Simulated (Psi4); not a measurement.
# BSiH2Cl (SMILES B[Si]Cl): UMN15/aug-cc-pVDZ (sweep point 6)

Aim: the vertical ionisation energy of BSiH2Cl at UMN15/aug-cc-pVDZ (sweep point 6), from 2 runs. 

The results are computed with Psi4 1.11.

4 further runs of the same task are left out: 4 set aside as unsound or not needed.

## (1) Starting point

The species is BSiH2Cl (5 atoms), meant as a triplet with charge 0. As SMILES, `B[Si]Cl`. The shape is that of a GFN2-xTB optimisation.

Bond lengths: B1–Si2 1.886 Å, Si2–Cl3 2.073 Å, B1–H4 1.174 Å, B1–H5 1.171 Å. Angles: B1–Si2–Cl3 123.8°, Si2–B1–H4 119.9°, Si2–B1–H5 120.3°, H4–B1–H5 119.8°.

## (2) A single-point energy at UMN15/aug-cc-pVDZ (sweep point 6)

File calc.dat:

```
memory 1600 mb

molecule {
  0 3
  B     -0.674100     0.367960    -0.302510
  Si     0.334580    -1.081930     0.357550
  Cl     2.311390    -0.930270     0.961480
  H     -0.184480     1.431210    -0.387430
  H     -1.787390     0.213030    -0.629090
  symmetry c1
}

set reference uks
set puream true
set scf_type pk
set dft_radial_points 99
set dft_spherical_points 590
set maxiter 150

E, wfn = energy("mn15/aug-cc-pVDZ", return_wfn=True)
```

Command:

```console
psi4 -i calc.dat -o calc.out -n 1
```

calc.out (excerpt; [...] marks lines left out):

```text
[...]
  Running in c1 symmetry.
[...]
  Nuclear repulsion =  108.028327319706790
[...]
  Multiplicity = 3
[...]
  Nalpha       = 20
  Nbeta        = 18
[...]
    Number of basis functions: 95
[...]
   @UKS iter   1:  -775.21236166041342   -3.14674e-01   5.06769e-03 DIIS/ADIIS
[...]
   @UKS iter  10:  -775.41079025118233   -5.35539e-08   4.28992e-07 DIIS
[...]
   @S^2 Observed:                2.003748434E+00
[...]
    Orbital Energies [Eh]
    ---------------------
    Alpha Occupied:
       1A   -100.395317     2A    -65.351602     3A     -9.181816
       4A     -7.208209     5A     -7.200941     6A     -7.200409
       7A     -6.711866     8A     -5.217522     9A     -3.746352
      10A     -3.746062    11A     -3.741019    12A     -0.880173
      13A     -0.610278    14A     -0.514141    15A     -0.420964
      16A     -0.412344    17A     -0.406699    18A     -0.386934
      19A     -0.271268    20A     -0.258247
    Alpha Virtual:
      21A     -0.041144    22A      0.001739    23A      0.035766
      24A      0.043788    25A      0.055604    26A      0.063159
[...]
  @UKS Final Energy:  -775.41079025118233
   => Energetics <=
    Nuclear Repulsion Energy =            108.0283273197067899
    One-Electron Energy =               -1285.1371416886836414
    Two-Electron Energy =                 432.2697158681859833
    DFT Exchange-Correlation Energy =     -30.5716917503912775
    Empirical Dispersion Energy =           0.0000000000000000
    VV10 Nonlocal Energy =                  0.0000000000000000
    Total Energy =                       -775.4107902511822203
[...]
 Multipole Moments:
 ------------------------------------------------------------------------------------
     Multipole            Electronic (a.u.)      Nuclear  (a.u.)        Total (a.u.)
 ------------------------------------------------------------------------------------
 L = 1.  Multiply by 2.5417464519 to convert [e a0] to [Debye]
 Dipole X            :          3.1611963           -3.3437392           -0.1825430
 Dipole Y            :         -2.3347223            2.0393104           -0.2954119
 Dipole Z            :          1.5604885           -1.5511353            0.0093533
 Magnitude           :                                                    0.3473869
[...]
```

Wall time 38 s (1 thread of Intel Xeon Platinum 8488C (Sapphire Rapids), shared host); peak memory 0.93 GiB.

## (3) The doublet cation

File job.in:

```
memory 1.6 GB

molecule geom {
  1 2
  B     -0.674100     0.367960    -0.302510
  Si     0.334580    -1.081930     0.357550
  Cl     2.311390    -0.930270     0.961480
  H     -0.184480     1.431210    -0.387430
  H     -1.787390     0.213030    -0.629090
  symmetry c1
}

set {
  basis                aug-cc-pVDZ
  reference            uks
  puream               true
  scf_type             pk
  dft_radial_points    99
  dft_spherical_points 590
  maxiter              150
}

e_tot = energy("mn15")
```

Command:

```console
psi4 job.in job.out -n 1
```

job.out (excerpt; [...] marks lines left out):

```text
[...]
  Running in c1 symmetry.
[...]
  Nuclear repulsion =  108.028327319706790
[...]
  Multiplicity = 2
[...]
  Nalpha       = 19
  Nbeta        = 18
[...]
    Number of basis functions: 95
[...]
   @UKS iter   1:  -774.83892561293226    5.87617e-02   5.06191e-03 ADIIS/DIIS
[...]
   @UKS iter  14:  -775.07185871265881    5.46974e-07   6.29669e-07 DIIS
[...]
   @S^2 Observed:                7.551353085E-01
[...]
    Orbital Energies [Eh]
    ---------------------
    Alpha Occupied:
       1A   -100.639875     2A    -65.646457     3A     -9.422837
       4A     -7.451447     5A     -7.442156     6A     -7.440071
       7A     -6.961710     8A     -5.507239     9A     -4.038276
      10A     -4.033895    11A     -4.029693    12A     -1.107645
      13A     -0.848055    14A     -0.734830    15A     -0.643635
      16A     -0.629002    17A     -0.627359    18A     -0.605144
      19A     -0.484702
    Alpha Virtual:
      20A     -0.402627    21A     -0.257030    22A     -0.214433
      23A     -0.124376    24A     -0.105670    25A     -0.077871
[...]
  @UKS Final Energy:  -775.07185871265881
   => Energetics <=
    Nuclear Repulsion Energy =            108.0283273197067899
    One-Electron Energy =               -1275.6362937610501831
    Two-Electron Energy =                 422.9217205408752420
    DFT Exchange-Correlation Energy =     -30.3856128121905940
    Empirical Dispersion Energy =           0.0000000000000000
    VV10 Nonlocal Energy =                  0.0000000000000000
    Total Energy =                       -775.0718587126589227
[...]
 Multipole Moments:
 ------------------------------------------------------------------------------------
     Multipole            Electronic (a.u.)      Nuclear  (a.u.)        Total (a.u.)
 ------------------------------------------------------------------------------------
 L = 1.  Multiply by 2.5417464519 to convert [e a0] to [Debye]
 Dipole X            :          1.9926392           -3.3437392           -1.3511001
 Dipole Y            :         -2.3167888            2.0393104           -0.2774784
 Dipole Z            :          1.1792926           -1.5511353           -0.3718427
 Magnitude           :                                                    1.4285421
[...]
```

Run time: 49 s. Hardware: 1 thread of Intel Xeon Platinum 8488C (Sapphire Rapids), shared host; peak memory 0.93 GiB.

## (4) Results

At UMN15/aug-cc-pVDZ (sweep point 6):

| quantity | value |
| --- | --- |
| triplet BSiH2Cl: total energy | -775.41079 Eh |
| triplet BSiH2Cl: dipole moment | 0.88 D |
| triplet BSiH2Cl: HOMO energy (highest over α and β) | -7.03 eV |
| triplet BSiH2Cl: LUMO energy (lowest over α and β) | -2.95 eV |
| triplet BSiH2Cl: ⟨S²⟩ | 2.004 |
| doublet cation: total energy | -775.07186 Eh |
| doublet cation: HOMO energy (highest over α and β) | -13.19 eV |
| doublet cation: LUMO energy (lowest over α and β) | -10.96 eV |
| doublet cation: ⟨S²⟩ | 0.755 |
| vertical ionisation energy (to the doublet cation) | 9.223 eV |

The vertical ionisation energy comes to 9.22 eV (213 kcal/mol).
